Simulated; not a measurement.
`B[N]C` radical. Charge 0, multiplicity 2.

```xyz
8

B     1.016   -1.114    0.106
N     0.224   -0.076   -0.162
C    -0.773    0.892   -0.129
H     0.783   -1.785    1.085
H     1.946   -1.385   -0.608
H    -1.421    0.847   -1.011
H    -0.364    1.903   -0.032
H    -1.413    0.717    0.751
```

Question: What are the harmonic wavenumbers in cm⁻¹ at PBE0-D4/def2-TZVP (finite differences of forces, unscaled)? (Best estimate.)

Answer: the program gave: 136, 137, 176, 758, 906, 910, 1071, 1123, 1136, 1409, 1442, 1488, 1617, 2480, 2560, 2972, 3046, 3080.

Question: Is this a minimum?

Answer: Yes, all 18 modes are real.

Question: Give the ideal-gas thermochemistry at 298.15 K and 1 bar (rigid rotor, harmonic oscillator; point group Cs, symmetry number 1).

Answer: Zero-point energy 158.2 kJ/mol; H(298) − E = 173.9 kJ/mol; entropy 288.0 J/(mol·K), of which translation 155.4, rotation 89.9, vibration 36.9, electronic 5.8; G(298) − E = 88.1 kJ/mol.

Question: And at 400, 500, 600, 800 and 1000 K?

Answer: 
```tsv
T (K)	H − E (kJ/mol)	S (J/mol/K)	G − E (kJ/mol)
400	181.6	310.1	57.6
500	190.5	329.7	25.6
600	200.4	347.9	-8.3
800	223.2	380.6	-81.2
1000	249.1	409.4	-160.3
```

Question: Rotational constants (cm⁻¹)?

Answer: 2.971, 0.2819, 0.2708.

Wall times of runs on this molecule (8 atoms): PBE0-D4/def2-TZVP relaxation, 17 s; PBE0-D4/def2-TZVP vibrational analysis, 54 s. They ran on 2 threads (processor not recorded). The program was a development build.
